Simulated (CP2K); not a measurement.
**C3H5Cl (SMILES C/C=C/Cl) at GFN2-xTB**

Aim: the energy change on altering one bond length of C3H5Cl at GFN2-xTB, from 2 runs. 

Program for the calculation: CP2K 2026.2.

2 further runs of the same task are left out: 2 set aside as unsound or not needed.

## Step 1: The molecule

C3H5Cl: 9 atoms, total charge 0, spin state singlet. As SMILES, `C/C=C/Cl`. The coordinates come from a PBE0-D4/def2-TZVP relaxation.

Bond lengths: C1–C2 1.489 Å, C2–C3 1.323 Å, C3–Cl4 1.723 Å, C1–H5 1.094 Å, C1–H6 1.091 Å, C1–H7 1.094 Å, C2–H8 1.086 Å, C3–H9 1.083 Å. Some angles: C1–C2–C3 123.3°, C2–C3–Cl4 123.4°, C1–C2–H8 117.8°, C3–C2–H8 118.8°, C2–C1–H5 110.9°, C2–C1–H6 111.7°, C2–C1–H7 110.9°, C2–C3–H9 123.5°, Cl4–C3–H9 113.2°, H5–C1–H6 108.2°.

## Step 2: A single-point energy at GFN2-xTB

mol.inp reads:

```
&GLOBAL
   PROJECT mol
   RUN_TYPE ENERGY
   PRINT_LEVEL MEDIUM
&END GLOBAL

&FORCE_EVAL
   METHOD QUICKSTEP
   &DFT
      &QS
         METHOD XTB
         EPS_DEFAULT 1.0E-10
         &XTB
            GFN_TYPE TBLITE
            &TBLITE
               METHOD GFN2
            &END TBLITE
            CHECK_ATOMIC_CHARGES F
         &END XTB
      &END QS
      &POISSON
         PERIODIC NONE
         POISSON_SOLVER ANALYTIC
      &END POISSON
      &SCF
         SCF_GUESS ATOMIC
         EPS_SCF 1.0E-06
         MAX_SCF 150
         ADDED_MOS 2
         &DIAGONALIZATION
            ALGORITHM STANDARD
         &END DIAGONALIZATION
         &MIXING
            METHOD DIRECT_P_MIXING
            ALPHA 0.4
         &END MIXING
         &SMEAR ON
            METHOD FERMI_DIRAC
            ELECTRONIC_TEMPERATURE [K] 300
         &END SMEAR
      &END SCF
      &PRINT
         &MOMENTS
            PERIODIC F
            REFERENCE COM
            MAX_MOMENT 1
         &END MOMENTS
         &MO ON
            ENERGIES T
            OCCUPATION_NUMBERS T
            NDIGITS 6
            &EACH
               QS_SCF 0
            &END EACH
            ADD_LAST NUMERIC
         &END MO
         &HIRSHFELD OFF
         &END HIRSHFELD
      &END PRINT
   &END DFT
   # atoms, cell and kinds
   &SUBSYS
      &CELL
         ABC 9.7 12.3 11
         PERIODIC NONE
      &END CELL
      &COORD
         UNIT bohr
         C      0.3288690     2.0441545    -0.9103945
         C      0.1503466    -0.7458371    -0.5880639
         C     -0.5134386    -1.8410279     1.5583815
         Cl    -0.7197589    -5.0691336     1.9335489
         H     -0.9438804     2.6959211    -2.4040907
         H     -0.1521041     3.0443677     0.8279457
         H      2.2408372     2.6003387    -1.4679582
         H      0.5913520    -1.9273695    -2.2079182
         H     -0.9822418    -0.8013951     3.2585114
      &END COORD
      &TOPOLOGY
         &CENTER_COORDINATES
         &END CENTER_COORDINATES
      &END TOPOLOGY
   &END SUBSYS
&END FORCE_EVAL
```

On the command line:

```sh
$ OMP_NUM_THREADS=1 cp2k.psmp -i mol.inp > mol.out 2>&1
```

Output:

```text
CP2K| version string:                                       CP2K version 2026.2
[...]
 GLOBAL| Method name                                                        CP2K
[...]
 GLOBAL| Run type                                                         ENERGY
[...]
                             - Atoms:                                          9
[...]
                             - Spherical basis functions:                     26
[...]
 Number of electrons:                                                         24
[...]
  *** SCF run converged in    13 steps ***
[...]
  Fermi energy:                                                -0.25424829191199
[...]
 TB_DIPOLE| Moment [Debye]          0.28316978       2.35961983      -0.72363446
 TB_DIPOLE| Derivative [a.u.]       0.00000000       0.00000000       0.00000000
[...]
 ENERGY| Total FORCE_EVAL ( QS ) energy [hartree]            -13.492852201654934
[...]
```

Run time: 0.28 s. Hardware: 1 thread of Arm Neoverse V1, shared host.

## Step 3: The distorted shape, same level

qs.inp reads:

```
&GLOBAL
 PROJECT qs
 RUN_TYPE ENERGY
 PRINT_LEVEL MEDIUM
&END GLOBAL

&FORCE_EVAL
 METHOD QS
 &DFT
  CHARGE 0
  MULTIPLICITY 1
  &QS
   METHOD XTB
   EPS_DEFAULT 1.0E-10
   &XTB
    GFN_TYPE TBLITE
    &TBLITE
     METHOD GFN2
    &END TBLITE
    CHECK_ATOMIC_CHARGES F
   &END XTB
  &END QS
  &POISSON
   PERIODIC NONE
   POISSON_SOLVER ANALYTIC
  &END POISSON
  &SCF
   SCF_GUESS ATOMIC
   EPS_SCF 1.0E-06
   MAX_SCF 150
   ADDED_MOS 2
   &DIAGONALIZATION
    ALGORITHM STANDARD
   &END DIAGONALIZATION
   &MIXING
    METHOD DIRECT_P_MIXING
    ALPHA 0.4
   &END MIXING
   &SMEAR ON
    METHOD FERMI_DIRAC
    ELECTRONIC_TEMPERATURE [K] 300
   &END SMEAR
  &END SCF
  &PRINT
   &MOMENTS
    PERIODIC F
    REFERENCE COM
    MAX_MOMENT 1
   &END MOMENTS
   &MO ON
    ENERGIES T
    OCCUPATION_NUMBERS T
    NDIGITS 6
    &EACH
     QS_SCF 0
    &END EACH
    ADD_LAST NUMERIC
   &END MO
   &HIRSHFELD OFF
   &END HIRSHFELD
  &END PRINT
 &END DFT
 ! structure
 &SUBSYS
  ! vacuum box
  &CELL
   ABC [angstrom] 10.1 13 12.4
   PERIODIC NONE
  &END CELL
  &COORD
   UNIT bohr
   C      1.1253905     3.3583495    -3.4860609
   C      0.9468681     0.5683578    -3.1637303
   C     -0.5134386    -1.8410279     1.5583815
   Cl    -0.7197589    -5.0691336     1.9335489
   H     -0.1473590     4.0101160    -4.9797572
   H      0.6444174     4.3585626    -1.7477208
   H      3.0373587     3.9145337    -4.0436246
   H      1.3878734    -0.6131746    -4.7835847
   H     -0.9822418    -0.8013951     3.2585114
  &END COORD
  &TOPOLOGY
   &CENTER_COORDINATES
   &END CENTER_COORDINATES
  &END TOPOLOGY
 &END SUBSYS
&END FORCE_EVAL
```

On the command line:

```sh
$ OMP_NUM_THREADS=1 cp2k.psmp -i qs.inp > qs.out 2>&1
```

Output:

```text
CP2K| version string:                                       CP2K version 2026.2
[...]
 GLOBAL| Method name                                                        CP2K
[...]
 GLOBAL| Run type                                                         ENERGY
[...]
                             - Atoms:                                          9
[...]
                             - Spherical basis functions:                     26
[...]
 Number of electrons:                                                         24
[...]
  *** SCF run converged in    32 steps ***
[...]
  Fermi energy:                                                -0.33330732176466
[...]
 TB_DIPOLE| Moment [Debye]          0.16664253       1.45051949      -0.41931776
 TB_DIPOLE| Derivative [a.u.]       0.00000000       0.00000000       0.00000000
[...]
 ENERGY| Total FORCE_EVAL ( QS ) energy [hartree]            -13.203027466601741
[...]
```

It took 0.3 s on 1 thread of Arm Neoverse V1, shared host.

## Step 4: What came out

Level: GFN2-xTB.

| quantity | value |
| --- | --- |
| first shape: total energy | -13.49285 Eh |
| first shape: dipole moment (from atomic charges alone) | 2.48 D |
| first shape: HOMO energy | -10.73 eV |
| first shape: LUMO energy | -6.02 eV |
| first shape: HOMO–LUMO gap | 4.71 eV |
| first shape: dispersion energy | -11.17 kJ/mol |
| distorted shape: total energy | -13.20303 Eh |
| distorted shape: dipole moment (from atomic charges alone) | 1.52 D |
| distorted shape: HOMO energy | -9.18 eV |
| distorted shape: LUMO energy | -8.96 eV |
| distorted shape: HOMO–LUMO gap | 0.22 eV |
| distorted shape: dispersion energy | -8.82 kJ/mol |
| energy change with the C2–C3 bond stretched from 1.323 to 2.910 Å | 7.887 eV |

What this shows: One bond (distorted shape) is far stretched, which a spin-restricted single reference describes badly. With the C2–C3 bond stretched from 1.323 to 2.910 Å the energy rises by 7.89 eV (761 kJ/mol). The first shape isn't relaxed at this level, so the change isn't measured from a minimum. A restricted reference can't describe the breaking bond well at this length. The dipole (first shape) comes from point charges on the atoms alone, without atomic dipoles, so it is partial. The dipole (distorted shape) comes from point charges on the atoms alone, without atomic dipoles, so it is partial.
